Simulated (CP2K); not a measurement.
# C2H4ClF (1-chloro-2-fluoroethane): AM1

What is the vertical electron affinity of C2H4ClF (1-chloro-2-fluoroethane) at AM1? 

The calculation is run with CP2K 2026.2.

5 further runs of the same task are left out: 4 that didn't finish, 1 set aside as unsound or not needed.

## (1) The structure to begin with

The species is C2H4ClF (8 atoms), meant as a singlet with charge 0. As SMILES, `FCCCl`. The coordinates come from a PBE0-D4/def2-TZVP relaxation. This is one conformer, not always the lowest.

Bond lengths: F1–C2 1.375 Å, C2–C3 1.501 Å, C3–Cl4 1.778 Å, C2–H5 1.093 Å, C2–H6 1.096 Å, C3–H7 1.090 Å, C3–H8 1.091 Å. Some angles: F1–C2–C3 110.9°, C2–C3–Cl4 112.2°, F1–C2–H5 108.3°, F1–C2–H6 108.0°, C3–C2–H5 111.2°, C3–C2–H6 109.0°, C2–C3–H7 110.7°, C2–C3–H8 109.7°, Cl4–C3–H7 107.4°, Cl4–C3–H8 107.5°.

## (2) The energy at AM1

File mol.inp:

```
&GLOBAL
    PROJECT_NAME mol
    RUN_TYPE ENERGY
    PRINT_LEVEL MEDIUM
&END GLOBAL

&FORCE_EVAL
    METHOD Quickstep
    &DFT
        &QS
            METHOD AM1
            EPS_DEFAULT 1.0E-10
            &SE
                &COULOMB
                    CUTOFF [angstrom] 50
                    RC_RANGE [angstrom] 0
                &END COULOMB
                &EXCHANGE
                    CUTOFF [angstrom] 50
                    RC_RANGE [angstrom] 0
                &END EXCHANGE
            &END SE
        &END QS
        &POISSON
            PERIODIC NONE
            POISSON_SOLVER ANALYTIC
        &END POISSON
        &SCF
            SCF_GUESS ATOMIC
            EPS_SCF 1.0E-06
            MAX_SCF 100
            &DIAGONALIZATION
                ALGORITHM STANDARD
            &END DIAGONALIZATION
            &MIXING
                METHOD DIRECT_P_MIXING
                ALPHA 0.4
            &END MIXING
        &END SCF
        &PRINT
            &MOMENTS
                PERIODIC F
                REFERENCE COM
                MAX_MOMENT 1
            &END MOMENTS
            &MO ON
                ENERGIES T
                OCCUPATION_NUMBERS T
                NDIGITS 6
                &EACH
                    QS_SCF 0
                &END EACH
                ADD_LAST NUMERIC
            &END MO
            &HIRSHFELD OFF
            &END HIRSHFELD
        &END PRINT
    &END DFT
    &SUBSYS
        &CELL
            ABC 12.6 12.9 12.7
            PERIODIC NONE
        &END CELL
        &COORD
            F     -1.336980     0.498150     1.030500
            C     -0.143560     0.671020     0.368890
            C      0.300450    -0.609920    -0.275720
            Cl    -0.759330    -1.087620    -1.620890
            H     -0.273910     1.462220    -0.374180
            H      0.609620     0.981160     1.102570
            H      0.296790    -1.425630     0.446820
            H      1.306920    -0.489380    -0.677980
        &END COORD
        &TOPOLOGY
            &CENTER_COORDINATES
            &END CENTER_COORDINATES
        &END TOPOLOGY
    &END SUBSYS
&END FORCE_EVAL
```

The run is started by

```sh
$ OMP_NUM_THREADS=1 cp2k.psmp -i mol.inp > mol.out 2>&1
```

The log of the run:

```text
CP2K| version string:                                       CP2K version 2026.2
[...]
 GLOBAL| Method name                                                        CP2K
[...]
 GLOBAL| Run type                                                         ENERGY
[...]
                             - Atoms:                                          8
[...]
                             - Spherical basis functions:                     20
[...]
 Number of electrons:                                                         26
[...]
     1 P_Mix/Diag. 0.40E+00    0.0     0.69229972       -37.8230866264 -3.78E+01
[...]
    15 DIIS/Diag.  0.31E-06    0.0     0.00000054       -43.0228648345 -6.43E-12
  *** SCF run converged in    15 steps ***
  Core-core repulsion energy [eV]:                           1664.63935852359532
  Core Hamiltonian energy [eV]:                             -1904.51782295580256
  Two-electron integral energy [eV]:                        -1861.66645037506191
  Electronic energy [eV]:                                   -2835.35104814333317
  Total energy [eV]:                                        -1170.71168961973808
  Atomic reference energy [eV]:                              1167.64099103944591
  Heat of formation [kcal/mol]:                               -70.81199709859487
[...]
 SE_DIPOLE| Moment [Debye]         -2.30483797      -0.63570646      -0.41257650
 SE_DIPOLE| Derivative [a.u.]       0.00000000       0.00000000       0.00000000
 ENERGY| Total FORCE_EVAL ( QS ) energy [hartree]            -43.022864834478732
[...]
```

Wall time 0.28 s (1 thread of Arm Neoverse V1, shared host).

## (3) The doublet anion

File qs.inp:

```
&GLOBAL
 PROJECT qs
 RUN_TYPE ENERGY
 PRINT_LEVEL MEDIUM
&END GLOBAL

&FORCE_EVAL
 METHOD QS
 &DFT
  CHARGE -1
  MULTIPLICITY 2
  UKS T
  &QS
   METHOD AM1
   EPS_DEFAULT 1.0E-10
   &SE
    &COULOMB
     CUTOFF [angstrom] 50
     RC_RANGE [angstrom] 0
    &END COULOMB
    &EXCHANGE
     CUTOFF [angstrom] 50
     RC_RANGE [angstrom] 0
    &END EXCHANGE
   &END SE
  &END QS
  &POISSON
   PERIODIC NONE
   POISSON_SOLVER ANALYTIC
  &END POISSON
  &SCF
   SCF_GUESS ATOMIC
   EPS_SCF 1.0E-06
   MAX_SCF 100
   &DIAGONALIZATION
    ALGORITHM STANDARD
   &END DIAGONALIZATION
   &MIXING
    METHOD DIRECT_P_MIXING
    ALPHA 0.4
   &END MIXING
  &END SCF
  &PRINT
   &MOMENTS
    PERIODIC F
    REFERENCE COM
    MAX_MOMENT 1
   &END MOMENTS
   &MO ON
    ENERGIES T
    OCCUPATION_NUMBERS T
    NDIGITS 6
    &EACH
     QS_SCF 0
    &END EACH
    ADD_LAST NUMERIC
   &END MO
   &HIRSHFELD OFF
   &END HIRSHFELD
  &END PRINT
 &END DFT
 &SUBSYS
  &CELL
   ABC 12.6 12.9 12.7
   PERIODIC NONE
  &END CELL
  &COORD
   F     -1.336980     0.498150     1.030500
   C     -0.143560     0.671020     0.368890
   C      0.300450    -0.609920    -0.275720
   Cl    -0.759330    -1.087620    -1.620890
   H     -0.273910     1.462220    -0.374180
   H      0.609620     0.981160     1.102570
   H      0.296790    -1.425630     0.446820
   H      1.306920    -0.489380    -0.677980
  &END COORD
  &TOPOLOGY
   &CENTER_COORDINATES
   &END CENTER_COORDINATES
  &END TOPOLOGY
 &END SUBSYS
&END FORCE_EVAL
```

The run is started by

```sh
$ OMP_NUM_THREADS=1 cp2k.psmp -i qs.inp > qs.out 2>&1
```

The log of the run:

```text
CP2K| version string:                                       CP2K version 2026.2
[...]
 GLOBAL| Method name                                                        CP2K
[...]
 GLOBAL| Run type                                                         ENERGY
[...]
                             - Atoms:                                          8
[...]
                             - Spherical basis functions:                     20
[...]
 Number of electrons:                                                         14
[...]
     1 P_Mix/Diag. 0.40E+00    0.0     0.42442517       -38.1539539744 -3.82E+01
[...]
    20 DIIS/Diag.  0.13E-06    0.0     0.00000061       -42.9980955422 -4.14E-12
  *** SCF run converged in    20 steps ***
  Core-core repulsion energy [eV]:                           1664.63935852359532
  Core Hamiltonian energy [eV]:                             -1949.18733637056334
  Two-electron integral energy [eV]:                        -1770.97941010458999
  Electronic energy [eV]:                                   -2834.67704142285857
  Total energy [eV]:                                        -1170.03768289926302
  Atomic reference energy [eV]:                              1167.64099103944591
  Heat of formation [kcal/mol]:                               -55.26903165059123
[...]
 SE_DIPOLE| Moment [Debye]         -0.53063219      -2.28630722      -2.15045464
 SE_DIPOLE| Derivative [a.u.]       0.00000000       0.00000000       0.00000000
 ENERGY| Total FORCE_EVAL ( QS ) energy [hartree]            -42.998095542184444
[...]
```

Wall time 0.3 s (1 thread of Arm Neoverse V1, shared host).

## (4) Summary of results

Level: AM1.

```
                                         quantity           value
                    singlet C2H4ClF: total energy    -43.02286 Eh
                   singlet C2H4ClF: dipole moment          2.43 D
                     singlet C2H4ClF: HOMO energy       -11.51 eV
               singlet C2H4ClF: heat of formation  -70.8 kcal/mol
                      doublet anion: total energy    -42.99810 Eh
doublet anion: HOMO energy (highest over α and β)         0.29 eV
                 doublet anion: heat of formation  -55.3 kcal/mol
vertical electron affinity (to the doublet anion)       -0.674 eV
```

The anion lies 0.67 eV (15.5 kcal/mol) above the neutral: the electron isn't bound at this level. The HOMO (doublet anion) lies at positive energy, 0.29 eV: the electron is unbound at this level or held by a compact basis; values depend on the basis.
